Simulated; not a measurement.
Program: an electronic-structure code.

input.yaml

```yaml
crystal:
  periodic: [false, false, false]
  atoms:
    - { symbol: "N", position_ang: [-0.534893, 0.197123, -0.75778] }
    - { symbol: C, position_ang: [0.412603, -0.039056, 0.293638] }
    - { symbol: S, position_ang: [0.910131, -1.753982, 0.447851] }
    - { symbol: H, position_ang: [-1.37013, -0.355469, -0.627672] }
    - { symbol: H, position_ang: [-0.802364, 1.171273, -0.792889] }
    - { symbol: H, position_ang: [0.07311, 0.21714, 1.314663] }
    - { symbol: H, position_ang: [1.311542, 0.562973, 0.122189] }
magnetization:
  spin_polarized: true
  initial_magnetization: 1
basis:
  gaussian: { orbitals: def2-SVP }
hamiltonian:
  xc: { name: BHLYP }
  dispersion: d4
md:
  timestep: 0.5
  n_steps: 25
  ensemble: nvt_langevin
  temperature: 1000.0
  initial_velocities: maxwell_boltzmann
  seed: 802331
  friction: 0.5
  dt: 0.5
```

Launched with:

```bash
$ dft run input.yaml --threads 1 --pin off --max-ram 2048MiB --backend cpu --events-out ev --progress --plain --runs-dir out
```

Problem. What does the program answer?

Solution. The program refused the input.

```
Error: YAML parse error: error: line 27 column 3: unknown field `dt`, expected one of timestep, n_steps, ensemble, temperature, temperature_schedule, friction, pressure, stress_2d, fix_cell, beads, quantum_up_to, nose_hoover, initial_velocities, initial_site_velocities, seed, constraints, density_extrapolation, masses
  --> <input>:27:3
   |
25 |   seed: 802331
26 |   friction: 0.5
27 |   dt: 0.5
   |   ^ unknown field `dt`, expected one of timestep, n_steps, ensemble, temperature, temperature_schedule, friction, pressure, stress_2d, fix_cell, beads, quantum_up_to, nose_hoover, initial_velocities, initial_site_velocities, seed, constraints, density_extrapolation, masses
```

Run time: the BHLYP-D4/def2-SVP dynamics run behind this (7 atoms in its input) lasted 0.09 s of wall time on one thread of AMD EPYC (Zen 3). The host was shared, and the program was a development build.
